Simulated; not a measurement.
Consider the substitution at a C–Si bond: `C[Si]S` + `C#CN` → `C#CNC` + `[SiH]S`.

Computed with an electronic-structure code on PBE0-D4/def2-TZVP structures; ΔE is electronic, products minus reactants. CCSD(T)/CBS adds triple-zeta CCSD(T) − MP2 to the extrapolated MP2 energy (def2 sets, frozen cores). This one scheme is used for every species. Functionals use def2-TZVPP. Each species was taken in one conformer, which may not be the lowest.

```tsv
species	r2SCAN-D4 energy (Eh)
`C[Si]S`	-728.14932
`C#CN`	-132.66025
`C#CNC`	-171.95308
`[SiH]S`	-688.82938
```

Task: Work out ΔE.

Result: ΔE = (-171.95308) + (-688.82938) − (-728.14932) − (-132.66025) = 0.02711 Eh = +17.0 kcal/mol. CCSD(T)/CBS gives +16.8 kcal/mol.

Largest T1 diagnostic among the species: 0.016.

Leaving LDA and LC-ωPBE aside and taking each functional with its dispersion term where it has one, the values, not all of them listed here, spread over 1.7 kcal/mol, from BLYP-D4 to r2SCANh-D4. In def2-TZVPP, CCSD(T) changes the Hartree–Fock value by +2.0 kcal/mol (the triples alone add +0.2 kcal/mol) and MP2 changes it by +3.2 kcal/mol.

Wall-clock times of runs on species here (4 to 9 atoms): BLYP-D4/def2-TZVPP single point (4 runs), 0.5 to 2.1 s each; PBE0-D4/def2-TZVP vibrational analysis (4 runs), 15 to 85 s each. They ran on 2 threads (processor not recorded). The program was a development build.
